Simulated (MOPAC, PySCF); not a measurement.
C₅H₅N, SMILES `c1ccncc1`, neutral singlet in the gas phase. 

Cartesian coordinates (Å):
```xyz
11

C     -0.3485     1.1379     0.0786
C     -1.2852     0.1084     0.0360
C     -0.8223    -1.2046    -0.0560
N      0.4676    -1.5269    -0.1054
C      1.3557    -0.5370    -0.0642
C      1.0039     0.8100     0.0274
H     -0.6679     2.1810     0.1505
H     -2.3571     0.3155     0.0732
H     -1.5341    -2.0381    -0.0916
H      2.4121    -0.8285    -0.1063
H      1.7759     1.5824     0.0578
```
Charge 0, multiplicity 1.

All levels are single points at this geometry (PBE0-D4/def2-SVP); Pople sets use spherical d functions. Orbital energies aren't observables, and empty levels follow the basis.

```json
[
 {"level": "PBE-D3(BJ)/def2-TZVP in PySCF", "HOMO (eV)": "-5.83", "LUMO (eV)": "-1.78", "gap (eV)": "4.06", "dipole (D)": "2.15", "vertical IE, Delta-SCF (eV)": "9.26"},
 {"level": "PBE0-D4/def2-TZVP in PySCF", "HOMO (eV)": "-7.40", "LUMO (eV)": "-0.83", "gap (eV)": "6.57", "dipole (D)": "2.21", "vertical IE, Delta-SCF (eV)": "9.48"},
 {"level": "B3LYP/6-31G* in PySCF", "HOMO (eV)": "-6.82", "LUMO (eV)": "-0.57", "gap (eV)": "6.25", "dipole (D)": "2.16", "vertical IE, Delta-SCF (eV)": "9.48"},
 {"level": "PBE/6-31G* in PySCF", "HOMO (eV)": "-5.50", "LUMO (eV)": "-1.36", "gap (eV)": "4.14", "dipole (D)": "2.10", "vertical IE, Delta-SCF (eV)": "9.08"},
 {"level": "SVWN5/6-31G* in PySCF", "HOMO (eV)": "-5.56", "LUMO (eV)": "-1.56", "gap (eV)": "4.00", "dipole (D)": "2.16", "vertical IE, Delta-SCF (eV)": "9.24"},
 {"level": "HF/STO-3G in PySCF", "HOMO (eV)": "-8.13", "LUMO (eV)": "6.71", "gap (eV)": "14.83", "dipole (D)": "2.04", "vertical IE, Delta-SCF (eV)": "–"},
 {"level": "AM1 in MOPAC", "HOMO (eV)": "-10.02", "LUMO (eV)": "0.16", "gap (eV)": "10.17", "dipole (D)": "1.97", "vertical IE, Delta-SCF (eV)": "–"},
 {"level": "PM3 in MOPAC", "HOMO (eV)": "-10.11", "LUMO (eV)": "-0.02", "gap (eV)": "10.09", "dipole (D)": "1.95", "vertical IE, Delta-SCF (eV)": "–"},
 {"level": "PM7 in MOPAC", "HOMO (eV)": "-10.27", "LUMO (eV)": "-0.24", "gap (eV)": "10.03", "dipole (D)": "2.40", "vertical IE, Delta-SCF (eV)": "–"}
]
```
